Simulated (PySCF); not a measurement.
PySCF input:

```python
from pyscf import gto, scf, dft

mol = gto.M(
    atom='''
    C     0.61723220    1.81496136   -0.01180263
    C     0.63017707    0.50244316   -0.00264856
    C    -0.56023880   -0.34796635    0.00166745
    C    -0.51540923   -1.68016968    0.01100151
    H    -0.10835360    2.61332352   -0.01833770
    H     1.58697970   -0.01948594    0.00227373
    H    -1.51868680    0.16047769   -0.00316319
    H     0.42761727   -2.21403873    0.01598836
    H    -1.41812403   -2.27588747    0.01393218
    ''',
    basis='def2-tzvpd',
    charge=0,
    spin=1,
    verbose=4,
)

mf = scf.UHF(mol).density_fit(auxbasis='def2-universal-jkfit')
mf.conv_tol = 1e-9
mf.max_cycle = 100
mf.max_memory = 1500
mf.kernel()
if not mf.converged:
    mf = mf.newton()
    mf.kernel(mf.make_rdm1())
for _ in range(2):
    mo, _, stable, _ = mf.stability(return_status=True)
    if stable:
        break
    mf.kernel(mf.make_rdm1(mo, mf.mo_occ))
mf.analyze()
```

Question: What final total energy does it print?

Answer: -154.34067 Eh (HF/def2-TZVPD).

The determinant is spin-contaminated: <S^2> is 1.24 against 0.75 for a pure state.
